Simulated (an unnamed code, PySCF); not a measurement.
Dimer: H2S (SMILES S) (first 3 atoms) with H2S (SMILES S); geometry from B3LYP-D3(BJ)/def2-TZVP.
(charge 0, multiplicity 1):
```xyz
6

S     -0.5316    -0.1702    -0.0467
H      0.1357     0.9816    -0.2242
H      0.5117    -0.9104    -0.4554
S      1.0880    -0.4454     3.6556
H      0.4341    -0.3537     2.4810
H      0.0074    -0.9232     4.2928
```

Basis-set superposition error: the interaction energy with monomers in their own basis, and in the dimer's basis (counterpoise).

The values were computed with the unnamed code with Gaussian orbitals; PySCF for 6-31G* rows. Values without a source in brackets are computed.

```csv
level,uncorrected (meV),counterpoise (meV),difference
SVWN5/def2-TZVPPD,-157.4,-152.7,4.8
BLYP/def2-TZVPPD,-25.9,-22.5,3.4
revPBE/def2-TZVPPD,-27.2,-24.2,2.9
r2SCAN/def2-TZVPPD,-68.4,-65.8,2.6
B97M-V/def2-TZVPPD,-78.1,-76.2,1.9
wB97M-V/def2-TZVPPD,-68.7,-64.7,4.0
MP2/6-31G*,-56.4,-28.2,28.2
CCSD/aug-cc-pV(T+d)Z,-64.7,-50.2,14.5
CCSD(T)/aug-cc-pV(D+d)Z,-87.9,-49.2,38.7
CCSD(T)/aug-cc-pV(T+d)Z,-79.8,-64.3,15.6
```

The error is largest for CCSD(T)/aug-cc-pV(D+d)Z (38.7 meV) and smallest for B97M-V/def2-TZVPPD (1.9 meV).
